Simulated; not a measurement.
Input (B3LYP-D3(BJ)/def2-TZVP):

Input:
```yaml
crystal:
  periodic: [false, false, false]
  atoms:
    - {symbol: S, position_ang: [-0.07290077, 0.63635341, 0.03514494]}
    - {symbol: H, position_ang: [-0.94119678, -0.38054734, 0.02803470]}
    - {symbol: H, position_ang: [0.98644172, -0.21893860, 0.02122051]}
basis:
  gaussian:
    orbitals: def2-TZVP
hamiltonian:
  xc: b3lyp
  dispersion: d3bj
magnetization: {spin_polarized: true, initial_magnetization: 2}
relax: {f_tol: 0.002, max_steps: 150}
```

Output:

```
WARN dft: RAYON_NUM_THREADS=1 ignored (pool sized by the plan → 1); use --threads N
Functional definition: B3LYP
integrals: 0.01 GiB planned
359 factors; their error is unknown
mean field: 0.11 GiB planned
mean field evaluation 1: about -10863.1451 eV, gradient 6.5e0 eV
mean field evaluation 2: about -10863.3767 eV, gradient 3.4e0 eV
mean field evaluation 4: about -10863.4341 eV, gradient 1.7e-1 eV
mean field evaluation 8: about -10863.4505 eV, gradient 1.4e-2 eV
mean field evaluation 16: about -10863.4505 eV, gradient 4.2e-5 eV
mean field -10863.45049328 eV, -399.2244421168 hartree, gradient 2.2e-5 eV, S^2 2.004921; 2 other end points of the search recorded, 0 dependent functions left out
the calculation of the forces begins
reference -10863.45069312 eV, -399.2244494607 hartree; 10, 8 occupied and 39, 41 virtual orbitals, 359 factors
relax step   1: F+E_penalty+E_count = -10863.48862434 eV  Δ(F+E_penalty+E_count) = +0.000e0 eV  max|allowed force component| = 5.351e0 eV/Å  Δτ_max = 0.0000 Å  (49 SCF iters, accepted)
these checks for a lower state are left out or cut short: starts, cluster_reference, orbital_swaps, neighbouring_geometries, increment
integrals: 0.01 GiB planned
359 factors; their error is unknown
mean field: 0.11 GiB planned
mean field evaluation 32: about -10863.8397 eV, gradient 2.9e-5 eV
mean field -10863.83973600 eV, -399.2387465229 hartree, gradient 1.3e-5 eV, S^2 2.006500; 0 other end points of the search recorded, 0 dependent functions left out
the calculation of the forces begins
reference -10863.83992435 eV, -399.2387534446 hartree; 10, 8 occupied and 39, 41 virtual orbitals, 359 factors
relax step   2: F+E_penalty+E_count = -10863.87798242 eV  Δ(F+E_penalty+E_count) = -3.894e-1 eV  max|allowed force component| = 1.881e0 eV/Å  Δτ_max = 0.1502 Å  (39 SCF iters, accepted)
these checks for a lower state are left out or cut short: starts, cluster_reference, orbital_swaps, neighbouring_geometries, increment
integrals: 0.01 GiB planned
359 factors; their error is unknown
mean field: 0.11 GiB planned
mean field -10864.10357735 eV, -399.2484425138 hartree, gradient 1.7e-5 eV, S^2 2.007903; 0 other end points of the search recorded, 0 dependent functions left out
the calculation of the forces begins
reference -10864.10377399 eV, -399.2484497402 hartree; 10, 8 occupied and 39, 41 virtual orbitals, 359 factors
relax step   3: F+E_penalty+E_count = -10864.14190024 eV  Δ(F+E_penalty+E_count) = -2.639e-1 eV  max|allowed force component| = 1.979e0 eV/Å  Δτ_max = 0.1691 Å  (38 SCF iters, accepted)
these checks for a lower state are left out or cut short: starts, cluster_reference, orbital_swaps, neighbouring_geometries, increment
integrals: 0.01 GiB planned
359 factors; their error is unknown
mean field: 0.11 GiB planned
mean field -10864.56374669 eV, -399.2653534251 hartree, gradient 2.2e-5 eV, S^2 2.007231; 0 other end points of the search recorded, 0 dependent functions left out
the calculation of the forces begins
reference -10864.56393878 eV, -399.2653604840 hartree; 10, 8 occupied and 39, 41 virtual orbitals, 359 factors
relax step   4: F+E_penalty+E_count = -10864.60944569 eV  Δ(F+E_penalty+E_count) = -4.675e-1 eV  max|allowed force component| = 1.834e0 eV/Å  Δτ_max = 0.1950 Å  (34 SCF iters, accepted)
these checks for a lower state are left out or cut short: starts, cluster_reference, orbital_swaps, neighbouring_geometries, increment
integrals: 0.01 GiB planned
359 factors; their error is unknown
mean field: 0.11 GiB planned
mean field -10864.79412742 eV, -399.2738197608 hartree, gradient 1.4e-5 eV, S^2 2.006848; 0 other end points of the search recorded, 0 dependent functions left out
the calculation of the forces begins
reference -10864.79430960 eV, -399.2738264557 hartree; 10, 8 occupied and 39, 41 virtual orbitals, 359 factors
relax step   5: F+E_penalty+E_count = -10864.84215006 eV  Δ(F+E_penalty+E_count) = -2.327e-1 eV  max|allowed force component| = 8.292e-1 eV/Å  Δτ_max = 0.1934 Å  (32 SCF iters, accepted)
these checks for a lower state are left out or cut short: starts, cluster_reference, orbital_swaps, neighbouring_geometries, increment
integrals: 0.01 GiB planned
359 factors; their error is unknown
mean field: 0.11 GiB planned
mean field evaluation 64: about -10864.8504 eV, gradient 8.2e-2 eV
mean field -10864.86886075 eV, -399.2765661598 hartree, gradient 1.4e-5 eV, S^2 2.006407; 0 other end points of the search recorded, 0 dependent functions left out
the calculation of the forces begins
reference -10864.86903784 eV, -399.2765726680 hartree; 10, 8 occupied and 39, 41 virtual orbitals, 359 factors
relax step   6: F+E_penalty+E_count = -10864.91502577 eV  Δ(F+E_penalty+E_count) = -7.288e-2 eV  max|allowed force component| = 2.811e-1 eV/Å  Δτ_max = 0.2000 Å  (48 SCF iters, accepted)
these checks for a lower state are left out or cut short: starts, cluster_reference, orbital_swaps, neighbouring_geometries, increment
integrals: 0.01 GiB planned
359 factors; their error is unknown
mean field: 0.11 GiB planned
mean field -10864.87644772 eV, -399.2768449758 hartree, gradient 1.7e-5 eV, S^2 2.006250; 0 other end points of the search recorded, 0 dependent functions left out
the calculation of the forces begins
reference -10864.87662401 eV, -399.2768514546 hartree; 10, 8 occupied and 39, 41 virtual orbitals, 359 factors
relax step   7: F+E_penalty+E_count = -10864.92202012 eV  Δ(F+E_penalty+E_count) = -6.994e-3 eV  max|allowed force component| = 1.502e-1 eV/Å  Δτ_max = 0.0425 Å  (45 SCF iters, accepted)
these checks for a lower state are left out or cut short: starts, cluster_reference, orbital_swaps, neighbouring_geometries, increment
integrals: 0.01 GiB planned
359 factors; their error is unknown
mean field: 0.11 GiB planned
mean field -10864.88097724 eV, -399.2770114328 hartree, gradient 2.6e-6 eV, S^2 2.006060; 0 other end points of the search recorded, 0 dependent functions left out
the calculation of the forces begins
reference -10864.88115363 eV, -399.2770179149 hartree; 10, 8 occupied and 39, 41 virtual orbitals, 359 factors
relax step   8: F+E_penalty+E_count = -10864.92572851 eV  Δ(F+E_penalty+E_count) = -3.708e-3 eV  max|allowed force component| = 3.805e-2 eV/Å  Δτ_max = 0.0489 Å  (41 SCF iters, accepted)
these checks for a lower state are left out or cut short: starts, cluster_reference, orbital_swaps, neighbouring_geometries, increment
integrals: 0.01 GiB planned
359 factors; their error is unknown
mean field: 0.11 GiB planned
mean field evaluation 96: about -10864.8559 eV, gradient 1.1e0 eV
mean field -10864.88298555 eV, -399.2770852369 hartree, gradient 2.2e-6 eV, S^2 2.005976; 0 other end points of the search recorded, 0 dependent functions left out
the calculation of the forces begins
reference -10864.88316167 eV, -399.2770917090 hartree; 10, 8 occupied and 39, 41 virtual orbitals, 359 factors
relax step   9: F+E_penalty+E_count = -10864.92752778 eV  Δ(F+E_penalty+E_count) = -1.799e-3 eV  max|allowed force component| = 4.844e-2 eV/Å  Δτ_max = 0.0347 Å  (39 SCF iters, accepted)
these checks for a lower state are left out or cut short: starts, cluster_reference, orbital_swaps, neighbouring_geometries, increment
integrals: 0.01 GiB planned
359 factors; their error is unknown
mean field: 0.11 GiB planned
mean field -10864.88375115 eV, -399.2771133721 hartree, gradient 1.7e-6 eV, S^2 2.005955; 0 other end points of the search recorded, 0 dependent functions left out
the calculation of the forces begins
reference -10864.88392691 eV, -399.2771198312 hartree; 10, 8 occupied and 39, 41 virtual orbitals, 359 factors
relax step  10: F+E_penalty+E_count = -10864.92857631 eV  Δ(F+E_penalty+E_count) = -1.049e-3 eV  max|allowed force component| = 1.119e-1 eV/Å  Δτ_max = 0.0633 Å  (39 SCF iters, accepted)
these checks for a lower state are left out or cut short: starts, cluster_reference, orbital_swaps, neighbouring_geometries, increment
integrals: 0.01 GiB planned
359 factors; their error is unknown
mean field: 0.11 GiB planned
mean field evaluation 128: about -10864.8840 eV, gradient 1.3e-5 eV
mean field -10864.88395930 eV, -399.2771210214 hartree, gradient 1.3e-5 eV, S^2 2.005973; 0 other end points of the search recorded, 0 dependent functions left out
the calculation of the forces begins
reference -10864.88413486 eV, -399.2771274732 hartree; 10, 8 occupied and 39, 41 virtual orbitals, 359 factors
relax step  11: F+E_penalty+E_count = -10864.92897513 eV  Δ(F+E_penalty+E_count) = -3.988e-4 eV  max|allowed force component| = 9.356e-3 eV/Å  Δτ_max = 0.0165 Å  (40 SCF iters, accepted)
these checks for a lower state are left out or cut short: starts, cluster_reference, orbital_swaps, neighbouring_geometries, increment
integrals: 0.01 GiB planned
359 factors; their error is unknown
mean field: 0.11 GiB planned
mean field -10864.88390600 eV, -399.2771190626 hartree, gradient 8.2e-6 eV, S^2 2.005981; 0 other end points of the search recorded, 0 dependent functions left out
the calculation of the forces begins
reference -10864.88408154 eV, -399.2771255136 hartree; 10, 8 occupied and 39, 41 virtual orbitals, 359 factors
relax step  12: F+E_penalty+E_count = -10864.92898135 eV  Δ(F+E_penalty+E_count) = -6.224e-6 eV  max|allowed force component| = 1.064e-3 eV/Å  Δτ_max = 0.0047 Å  (35 SCF iters, accepted)
integrals: 0.01 GiB planned
359 factors; their error is unknown
mean field: 0.11 GiB planned
mean field evaluation 160: about -10864.8839 eV, gradient 5.7e-6 eV
mean field -10864.88390600 eV, -399.2771190626 hartree, gradient 8.2e-6 eV, S^2 2.005981; 2 other end points of the search recorded, 0 dependent functions left out
the calculation of the forces begins
reference -10864.88408154 eV, -399.2771255136 hartree; 10, 8 occupied and 39, 41 virtual orbitals, 359 factors
Total energy: -10864.92915689 eV, -399.2787820023 hartree
Atom 0 at    -0.523967     0.897293     0.039961 Å, force    -0.000333    -0.001064    -0.000010 eV/Å
Atom 1 at    -1.123614    -0.308978     0.029616 Å, force     0.000333     0.000978     0.000009 eV/Å
Atom 2 at     1.619926    -0.551448     0.014823 Å, force     0.000000     0.000086     0.000001 eV/Å
Dipole moment:    -0.214374    -0.073715     0.000157 e Å
```
